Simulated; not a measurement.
**A barrier at the coupled-cluster level**

Start structure (CH₇AlO, closed shell), relaxed at PBE0-D4/def2-TZVP:

Al1  (-0.590, 0.060, -0.725)
C2  (0.592, -1.266, 0.130)
H3  (0.011, 0.965, -1.911)
H4  (-2.160, -0.222, -0.743)
H5  (0.170, 1.278, 1.395)
O6  (-0.431, 1.526, 0.683)
H7  (0.647, -2.177, -0.476)
H8  (1.623, -0.915, 0.249)
H9  (0.228, -1.581, 1.115)
H10  (-0.091, 2.334, 0.283)
(Å)

The step: CH₅Al ([CH3][AlH2]) + H₂O → AlH₃O ([OH][AlH2]) + CH₄; bonds formed: C2–H5; dative contacts that become bonds: Al1–O6; bonds broken: Al1–C2, H5–O6. Computed with an electronic-structure code (basis: def2-TZVPP and def2-QZVPP); correlated methods freeze the cores. Extrapolation: Hartree–Fock as exp(−7.88 √X), correlation as X^−2.97. Energies below are by CCSD(T) at an estimated basis limit (MP2 extrapolated from triple and quadruple zeta, plus CCSD(T) − MP2 in triple zeta).

Problem. What are the electronic barrier and the energy of the step, from the start structure to the end structure? (An estimate is asked for; the value comes from the calculation.)

Solution. Computed: Barrier 0.785 eV; step energy -0.780 eV (downhill); reverse barrier, their difference, 1.565 eV. Barrier and step energy count from the start structure, the reverse barrier from the end structure.

The saddle point: One imaginary mode of 1237i cm⁻¹.
```csv
pair,start (Å),saddle (Å),end (Å)
Al1–O6,2.04,1.88,1.70
C2–H5,2.87,1.48,1.09
Al1–C2,1.97,2.12,2.95
H5–O6,0.96,1.19,2.70
```

Zero-point energy (harmonic, PBE0-D4): ZPE is 2.010 eV at the start and 1.913 eV at the saddle, so the barrier goes from 0.785 to 0.688 eV.

First-order rate constant out of the start structure at 898 K by transition-state theory, with harmonic vibrational free energies alone and no tunnelling: ΔA‡ = 0.909 eV, so k = (kB T/h) exp(−ΔA‡/kB T) ≈ 10^8 s⁻¹ (an order of magnitude at best: rotation, the number of equivalent paths and anharmonicity are left out).

T1 diagnostic: at most 0.012.

The step is the kind of ligand exchange by which a precursor binds to a hydroxyl group, or is hydrolysed, in atomic layer deposition of oxides.

Labels in which every atom is bracketed show which atoms are joined, not bond orders.

For scale, one of the runs: CCSD(T)/def2-TZVPP, 202 basis functions, launched by `dft run in.yaml --threads 2 --pin off --events-out ev --progress --plain --max-ram 4352MiB`. The run took 63 s on 2 CPU threads of an Arm Neoverse V1 (shared host), with 2.5 GiB of host memory at its peak.
